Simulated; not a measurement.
Input (r2SCANh/def2-TZVPD):

Input:
```yaml
crystal:
  periodic: [false, false, false]
  atoms:
    - {symbol: N, position_ang: [-0.02699966, 0.15274597, -1.17841921]}
    - {symbol: N, position_ang: [0.06098592, -0.33245251, -0.09505232]}
    - {symbol: O, position_ang: [-0.02973799, 0.15724322, 1.11428760]}
basis:
  gaussian:
    orbitals: def2-TZVPD
hamiltonian:
  xc: {name: r2SCANh}
total_charge: -1
magnetization: {spin_polarized: true, initial_magnetization: 1}
output: {forces: true}
```

End of the output:

```
integrals: 0.02 GiB planned
542 factors; their error is unknown
mean field: 0.38 GiB planned
mean field evaluation 1: about -5021.2748 eV, gradient 2.7e1 eV
mean field evaluation 2: about -5003.1194 eV, gradient 7.2e1 eV
mean field evaluation 4: about -5023.8919 eV, gradient 7.5e0 eV
mean field evaluation 8: about -5024.0952 eV, gradient 8.8e-2 eV
mean field evaluation 16: about -5024.1043 eV, gradient 1.0e-3 eV
mean field -5024.10427031 eV, -184.6324264736 hartree, gradient 2.0e-5 eV, S^2 0.757479; 0 other end points of the search recorded, 0 dependent functions left out
the calculation of the forces begins
reference -5024.10428649 eV, -184.6324270682 hartree; 12, 11 occupied and 102, 103 virtual orbitals, 542 factors
Total energy: -5024.10428649 eV, -184.6324270682 hartree
Atom 0 at    -0.027000     0.152746    -1.178419 Å, force     0.034487    -0.190183     0.425161 eV/Å
Atom 1 at     0.060986    -0.332453    -0.095052 Å, force    -0.062711     0.342523    -0.048439 eV/Å
Atom 2 at    -0.029738     0.157243     1.114288 Å, force     0.028224    -0.152339    -0.376722 eV/Å
Dipole moment:     0.018198    -0.099217    -0.025592 e Å
```
